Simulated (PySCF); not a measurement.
**PH2 (SMILES [PH2]) at 4 levels**

We compute a comparison of 4 runs (UPBE0/pcseg-0, UPBE0/pcseg-1, UPBE0/pcseg-2, UPBE0/pcseg-3) of PH2. The job is set up through a Python script.

The calculation is run with PySCF 2.14.0.

## (1) The structure to begin with

PH2: 3 atoms, total charge 0, spin state doublet. As SMILES, `[PH2]`. The coordinates come from a PBE0-D4/def2-TZVP relaxation.

Bond lengths: P1–H2 1.424 Å, P1–H3 1.424 Å. Angles: H2–P1–H3 91.5°.

## (2) The response to a field at UPBE0/pcseg-0 (run 1)

Contents of geometry.xyz:

```xyz
3
H2P
P      0.525730    -0.309370     0.258210
H      0.114640     1.051490     0.176750
H     -0.640370    -0.742120    -0.434970
```

Contents of input.py:

```python
import numpy
from pyscf import gto, dft
from pyscf.prop.polarizability import uks

mol = gto.M(
    atom='geometry.xyz',
    basis='pcseg-0',
    spin=1,
    verbose=3,
    max_memory=1860,
    charge=0,
)

ks = dft.UKS(mol, xc='pbe0')
ks.grids.level = 4
ks.conv_tol = 1e-10
ks.kernel()
if not ks.converged:
    ks = ks.newton().run(ks.mo_coeff, ks.mo_occ)

e_final = ks.e_tot
print(f'total energy: {e_final:.8f} hartree')
pol = uks.Polarizability(ks)
alpha = pol.polarizability()
print('isotropic polarizability %.4f bohr^3' % (numpy.trace(alpha) / 3))
alpha_w = pol.polarizability_with_freq(freq=0.0774)
```

The run is started by

```
$ OMP_NUM_THREADS=1 python input.py
```

The program printed:

```text
converged SCF energy = -341.93923989619  <S^2> = 0.75211164  2S+1 = 2.0021105
total energy: -341.93923990 hartree
isotropic polarizability 18.6615 bohr^3
```

It took 3.3 s on 1 thread of Arm Neoverse V2, shared host; peak memory 0.22 GiB.

## (3) The polarisability at UPBE0/pcseg-1 (run 2)

Contents of calc.py:

```python
import numpy
from pyscf import gto, dft
from pyscf.prop.polarizability import uks

mol = gto.M(
    atom=[
    ('P', (0.525730, -0.309370, 0.258210)),
    ('H', (0.114640, 1.051490, 0.176750)),
    ('H', (-0.640370, -0.742120, -0.434970)),
],
    basis='pcseg-1',
    spin=1,
    max_memory=1860,
    verbose=3,
)

calc0 = dft.UKS(mol)
calc0.xc = 'pbe0'
calc0.grids.level = 4
calc0.conv_tol = 1e-10
calc0.kernel()
if not calc0.converged:
    calc0 = calc0.newton().run(calc0.mo_coeff, calc0.mo_occ)

energy = calc0.e_tot
print('E = %.10f Eh' % energy)
pol = uks.Polarizability(calc0)
alpha = pol.polarizability()
print('isotropic polarizability %.4f bohr^3' % (numpy.trace(alpha) / 3))
alpha_w = pol.polarizability_with_freq(freq=0.0774)
```

The run is started by

```
$ OMP_NUM_THREADS=1 python calc.py
```

The program printed:

```text
WARN: HOMO -0.21294273661833 >= LUMO -0.212942736618331

converged SCF energy = -342.354213191149  <S^2> = 0.75481849  2S+1 = 2.0048127
E = -342.3542131911 Eh
isotropic polarizability 20.4807 bohr^3
```

It took 6.3 s on 1 thread of Arm Neoverse V2, shared host; peak memory 0.25 GiB.

Run 3 isn't shown in full; the table further down has it.

## (4) The polarisability at UPBE0/pcseg-3 (run 4)

Contents of calc.py:

```python
import numpy
from pyscf import gto, dft
from pyscf.prop.polarizability import uks

mol = gto.Mole()
mol.atom = [
    ('P', (0.525730, -0.309370, 0.258210)),
    ('H', (0.114640, 1.051490, 0.176750)),
    ('H', (-0.640370, -0.742120, -0.434970)),
]
mol.verbose = 4
mol.max_memory = 1860
mol.spin = 1
mol.basis = 'pcseg-3'
mol.build()

mf = dft.UKS(mol)
mf.xc = 'pbe0'
mf.grids.level = 4
mf.conv_tol = 1e-10
mf.kernel()
if not mf.converged:
    mf = mf.newton().run(mf.mo_coeff, mf.mo_occ)

e_tot = mf.e_tot
print('E(%s) = %.9f' % ('PBE0', e_tot))
pol = uks.Polarizability(mf)
alpha = pol.polarizability()
print('isotropic polarizability %.4f bohr^3' % (numpy.trace(alpha) / 3))
alpha_w = pol.polarizability_with_freq(freq=0.0774)
```

The run is started by

```
$ OMP_NUM_THREADS=1 python calc.py
```

The program printed:

```text
PySCF version 2.14.0

[INPUT] num. atoms = 3
[INPUT] num. electrons = 17
[INPUT] charge = 0
[INPUT] spin (= nelec alpha-beta = 2S) = 1
[INPUT] symmetry False subgroup None
[INPUT] Mole.unit = angstrom
[INPUT] Symbol           X                Y                Z      unit          X                Y                Z       unit  Magmom
[INPUT]  1 P      0.525730000000  -0.309370000000   0.258210000000 AA    0.993485715468  -0.584624571157   0.487946182624 Bohr   0.0
[INPUT]  2 H      0.114640000000   1.051490000000   0.176750000000 AA    0.216638202920   1.987028122719   0.334009092517 Bohr   0.0
[INPUT]  3 H     -0.640370000000  -0.742120000000  -0.434970000000 AA   -1.210123918388  -1.402403551562  -0.821974172402 Bohr   0.0

[... 40 lines left out ...]
WARN: HOMO -0.213691821442623 >= LUMO -0.21369182144262
[... 42 lines left out ...]
converged SCF energy = -342.391685020704  <S^2> = 0.7571224  2S+1 = 2.0071098
[... 3 lines left out ...]
isotropic polarizability 26.9738 bohr^3
```

It took 1.7 min on 1 thread of Arm Neoverse V2, shared host; peak memory 0.81 GiB.

## (5) All runs side by side

| run | level | energy (Eh) | dipole moment (D) | HOMO energy (eV) | LUMO energy (eV) | wall time |
| --- | --- | --- | --- | --- | --- | --- |
| 1 | UPBE0/pcseg-0 | -341.939240 | 1.44 | -7.38 | -3.22 | 3.3 s |
| 2 | UPBE0/pcseg-1 | -342.354213 | 0.89 | -7.25 | -3.13 | 6.3 s |
| 3 | UPBE0/pcseg-2 | -342.386525 | 0.76 | -7.23 | -3.09 | 21 s |
| 4 | UPBE0/pcseg-3 | -342.391685 | 0.62 | -7.25 | -3.10 | 1.7 min |

Convergence of the total energy of doublet PH2 with the basis set, against the last point:

| basis set | from the last (mEh) | wall time |
| --- | --- | --- |
| pcseg-0 | +452.445 | 3.3 s |
| pcseg-1 | +37.472 | 6.3 s |
| pcseg-2 | +5.160 | 21 s |
| pcseg-3 | +0.000 | 1.7 min |

Convergence of the HOMO energy (highest over α and β) of doublet PH2 with the basis set, against the last point:

| basis set | from the last (eV) | wall time |
| --- | --- | --- |
| pcseg-0 | -0.1318 | 3.3 s |
| pcseg-1 | -0.0055 | 6.3 s |
| pcseg-2 | +0.0118 | 21 s |
| pcseg-3 | +0.0000 | 1.7 min |

## (6) Summary of results

| quantity | value |
| --- | --- |
| run 4: total energy | -342.39169 Eh |
| run 4: dipole moment | 0.62 D |
| run 4: HOMO energy (highest over α and β) | -7.25 eV |
| run 4: LUMO energy (lowest over α and β) | -3.10 eV |
| run 4: ⟨S²⟩ | 0.757 |
| run 4: mean static polarisability | 27.0 bohr³ |
| run 4: mean polarisability at ω = 0.0774 Eh | 28.5 bohr³ |

For the total energy of doublet PH2 to stay within 10 mEh of the last point, pcseg-2 is the first point of the series from which all later ones do (21 s against 1.7 min). For the HOMO energy (highest over α and β) of doublet PH2 to stay within 0.1 eV of the last point, pcseg-1 is the first point of the series from which all later ones do (6.3 s against 1.7 min). For the HOMO energy (highest over α and β) of doublet PH2 to stay within 0.02 eV of the last point, pcseg-1 is the first point of the series from which all later ones do (6.3 s against 1.7 min). The dipole moment (its size) runs from 0.62 D (UPBE0/pcseg-3) to 1.44 D (UPBE0/pcseg-0). All runs together took 2.2 min, the longest 1.7 min.
